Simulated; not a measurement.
Input (RPA@PBE/cc-pV(T+d)Z): A basis named .json is the Basis Set Exchange file of that set.

Input:
```yaml
crystal:
  periodic: [false, false, false]
  atoms:
    - {symbol: C, position_ang: [-1.12170049, -0.06477832, -0.00321981]}
    - {symbol: S, position_ang: [0.70892160, 0.04094030, 0.00203494]}
    - {symbol: H, position_ang: [-1.49834475, -0.72773810, -0.79531264]}
    - {symbol: H, position_ang: [-1.51919535, -0.45321230, 0.94541316]}
    - {symbol: H, position_ang: [-1.59500260, 0.91457557, -0.16334069]}
basis:
  gaussian:
    orbitals: cc-pV_T+d_Z.json
hamiltonian:
  xc: pbe
total_charge: -1
magnetization: {spin_polarized: false}
correlation: {method: rpa, electrons: outside_noble_gas}
```

End of the output:

```
WARN dft: RAYON_NUM_THREADS=1 ignored (pool sized by the plan → 1); use --threads N
Functional definition: PBE
integrals: 0.07 GiB planned
624 factors; integrals over basis functions are off by at most 1.1e-3 eV
mean field: 0.33 GiB planned
mean field evaluation 1: about -11914.8963 eV, gradient 2.4e1 eV
mean field evaluation 2: about -11914.8883 eV, gradient 2.4e1 eV
mean field evaluation 4: about -11916.0898 eV, gradient 7.6e0 eV
mean field evaluation 8: about -11916.2358 eV, gradient 1.3e-1 eV
mean field evaluation 16: about -11916.2358 eV, gradient 8.7e-6 eV
mean field -11916.23582620 eV, -437.9135894983 hartree, gradient 5.6e-7 eV, S^2 0.000000; 0 other end points of the search recorded, 0 dependent functions left out
6 core orbitals not correlated
reference -11895.42894031 eV, -437.1489505450 hartree; 7, 7 occupied and 98, 98 virtual orbitals, 624 factors
Total energy: -11912.39192298 eV, -437.7723286602 hartree
```
